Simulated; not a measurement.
## Nudged elastic band run: C3H6OS

Input:

```yaml
crystal:
  periodic: [false, false, false]
  atoms:
    - { symbol: O, position_ang: [-1.636475, 0.578485, -0.700802] }
    - { symbol: C, position_ang: [-0.319169, 0.849512, -0.311547] }
    - { symbol: C, position_ang: [0.552504, -0.394099, -0.547289] }
    - { symbol: C, position_ang: [0.572601, -0.893672, 0.910736] }
    - { symbol: S, position_ang: [-0.000663, 0.759538, 1.541613] }
    - { symbol: H, position_ang: [-2.203284, 1.304585, -0.395762] }
    - { symbol: H, position_ang: [0.045204, 1.791884, -0.736911] }
    - { symbol: H, position_ang: [1.553168, -0.106468, -0.881929] }
    - { symbol: H, position_ang: [0.116055, -1.081489, -1.278953] }
    - { symbol: H, position_ang: [1.547834, -1.190959, 1.30141] }
    - { symbol: H, position_ang: [-0.162174, -1.674316, 1.119834] }
basis:
  gaussian: { orbitals: "6-31G*" }
hamiltonian:
  xc: b3lyp
  dispersion: d4
neb:
  order_check: false
  images: 9
  f_tol: 0.03
  max_iterations: 29
  initial_path: idpp
  optimiser: lbfgs
  climbing: immediate
  final_atoms:
    - { symbol: O, position_ang: [-1.55065635, 0.88239563, -0.98438888] }
    - { symbol: C, position_ang: [-0.3979152, 0.78313267, -0.21060865] }
    - { symbol: C, position_ang: [0.3969644, -0.48895015, -0.52349053] }
    - { symbol: C, position_ang: [0.72099785, -0.87960326, 0.93157988] }
    - { symbol: S, position_ang: [-0.5806875, 0.26171124, 1.60260773] }
    - { symbol: H, position_ang: [-1.96690057, 1.74358103, -0.82291863] }
    - { symbol: H, position_ang: [0.19741443, 1.70359222, -0.25232099] }
    - { symbol: H, position_ang: [1.2562284, -0.35175028, -1.1893287] }
    - { symbol: H, position_ang: [-0.28929557, -1.2084808, -0.97831563] }
    - { symbol: H, position_ang: [1.71857696, -0.57461326, 1.25687373] }
    - { symbol: H, position_ang: [0.56087415, -1.92801405, 1.19071067] }
```

Launched with:

```bash
$ dft run input.yaml --threads 1 --pin off --max-ram 2048MiB --backend cpu --events-out ev --progress --plain --runs-dir out
```

Output, in part (warnings, iteration lines, the closing report on the highest movable image, with atoms numbered from 0):

```
NEB end point (image 0): max|allowed force component| = 5.494e-3 eV/Å (the criterion of neb.relax_end_points is 1.000e-2)
NEB end point (image 10): max|allowed force component| = 1.616e-2 eV/Å (the criterion of neb.relax_end_points is 1.000e-2)
NEB iter   1: max|band force component| = 6.824e-1 eV/Å  barrier→ = 0.0423 eV  barrier← = 0.0444 eV  CI = image 5  Δτ_max = 0.0119 Å  (286 SCF iters)
NEB iter   2: max|band force component| = 2.928e-1 eV/Å  barrier→ = 0.0271 eV  barrier← = 0.0292 eV  CI = image 5  Δτ_max = 0.0104 Å  (250 SCF iters)
NEB iter   3: max|band force component| = 2.084e-1 eV/Å  barrier→ = 0.0191 eV  barrier← = 0.0212 eV  CI = image 5  Δτ_max = 0.0105 Å  (232 SCF iters)
NEB iter   4: max|band force component| = 1.699e-1 eV/Å  barrier→ = 0.0148 eV  barrier← = 0.0169 eV  CI = image 5  Δτ_max = 0.0113 Å  (215 SCF iters)
NEB iter   5: max|band force component| = 2.395e-1 eV/Å  barrier→ = 0.0136 eV  barrier← = 0.0157 eV  CI = image 5  Δτ_max = 0.0043 Å  (235 SCF iters)
NEB iter   6: max|band force component| = 1.181e-1 eV/Å  barrier→ = 0.0122 eV  barrier← = 0.0143 eV  CI = image 5  Δτ_max = 0.0010 Å  (216 SCF iters)
NEB iter   7: max|band force component| = 5.279e-2 eV/Å  barrier→ = 0.0118 eV  barrier← = 0.0139 eV  CI = image 5  Δτ_max = 0.0026 Å  (184 SCF iters)
NEB iter   8: max|band force component| = 4.655e-2 eV/Å  barrier→ = 0.0113 eV  barrier← = 0.0134 eV  CI = image 5  Δτ_max = 0.0020 Å  (204 SCF iters)
NEB iter   9: max|band force component| = 3.884e-2 eV/Å  barrier→ = 0.0110 eV  barrier← = 0.0132 eV  CI = image 5  Δτ_max = 0.0054 Å  (185 SCF iters)
NEB iter  10: max|band force component| = 4.357e-2 eV/Å  barrier→ = 0.0107 eV  barrier← = 0.0128 eV  CI = image 5  Δτ_max = 0.0008 Å  (203 SCF iters)
NEB iter  11: max|band force component| = 2.169e-2 eV/Å  barrier→ = 0.0106 eV  barrier← = 0.0127 eV  CI = image 5  Δτ_max = 0.0000 Å  (434 SCF iters)
Total energy: -16090.70102952 eV, -591.3223561659 hartree
Atom 0 at    -1.549222     0.805131    -0.920408 Å, force     0.008341    -0.018421    -0.005088 eV/Å
Atom 1 at    -0.316447     0.844505    -0.263963 Å, force     0.002138     0.013391     0.000920 eV/Å
Atom 2 at     0.478837    -0.449039    -0.515711 Å, force    -0.001823    -0.007423     0.004809 eV/Å
Atom 3 at     0.584794    -0.931560     0.947461 Å, force     0.001964    -0.008847     0.017562 eV/Å
Atom 4 at    -0.343397     0.538320     1.594512 Å, force    -0.001950     0.018192     0.011969 eV/Å
Atom 5 at    -2.043488     1.609208    -0.695678 Å, force    -0.008642     0.003787    -0.017429 eV/Å
Atom 6 at     0.223766     1.772701    -0.485296 Å, force    -0.004443     0.001517     0.009273 eV/Å
Atom 7 at     1.448926    -0.269542    -0.988498 Å, force     0.002867     0.000988    -0.008529 eV/Å
Atom 8 at    -0.097223    -1.125789    -1.152722 Å, force    -0.008971     0.016443     0.000622 eV/Å
Atom 9 at     1.601452    -0.975804     1.342362 Å, force     0.022077    -0.004005    -0.011062 eV/Å
Atom 10 at     0.077604    -1.875131     1.158341 Å, force    -0.011558    -0.015622    -0.003046 eV/Å
Dipole moment:     0.178860     0.074690    -0.223066 e Å
```

It converged. Another band between the same ends (9 images) ends at a top of the same energy, where a vibrational analysis finds 1 clearly imaginary mode.

Final band (atoms are numbered from 1 in the order of the input):

```json
{"image": "0", "path coordinate (Å)": "0.00", "energy (kcal/mol)": "0.0", "dihedral O1–C2–C3–H8 (°)": "143"}
{"image": "1", "path coordinate (Å)": "0.18", "energy (kcal/mol)": "0.0", "dihedral O1–C2–C3–H8 (°)": "139"}
{"image": "2", "path coordinate (Å)": "0.36", "energy (kcal/mol)": "0.1", "dihedral O1–C2–C3–H8 (°)": "134"}
{"image": "3", "path coordinate (Å)": "0.53", "energy (kcal/mol)": "0.2", "dihedral O1–C2–C3–H8 (°)": "130"}
{"image": "4", "path coordinate (Å)": "0.71", "energy (kcal/mol)": "0.2", "dihedral O1–C2–C3–H8 (°)": "126"}
{"image": "5", "path coordinate (Å)": "0.88", "energy (kcal/mol)": "0.2", "dihedral O1–C2–C3–H8 (°)": "121"}
{"image": "6", "path coordinate (Å)": "1.06", "energy (kcal/mol)": "0.2", "dihedral O1–C2–C3–H8 (°)": "117"}
{"image": "7", "path coordinate (Å)": "1.24", "energy (kcal/mol)": "0.2", "dihedral O1–C2–C3–H8 (°)": "112"}
{"image": "8", "path coordinate (Å)": "1.42", "energy (kcal/mol)": "0.1", "dihedral O1–C2–C3–H8 (°)": "108"}
{"image": "9", "path coordinate (Å)": "1.59", "energy (kcal/mol)": "0.0", "dihedral O1–C2–C3–H8 (°)": "104"}
{"image": "10", "path coordinate (Å)": "1.77", "energy (kcal/mol)": "0.0", "dihedral O1–C2–C3–H8 (°)": "100"}
```

Run time: 6.2 min on 1 thread of Intel(R) Xeon(R) Platinum 8375C CPU @ 2.90GHz (Ice Lake) (shared host), peak memory 0.22 GiB.
